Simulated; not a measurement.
# How the surface energy of the (0001) face of hcp Ru moves with the method

No measured value is used here.

**Question.** Put these levels in order of the surface energy of the (0001) face that they give for hcp Ru, smallest first: PBE, PBEsol, r²SCAN.

**Answer.** PBE (2.61 J/m²), r²SCAN (2.81 J/m²), PBEsol (3.00 J/m²)

Computed faces are unreconstructed. Each level is taken at its own relaxed cell. The program's density-functional and Hartree–Fock values are scalar-relativistic unless marked +SOC, with PAW data made under PBE.
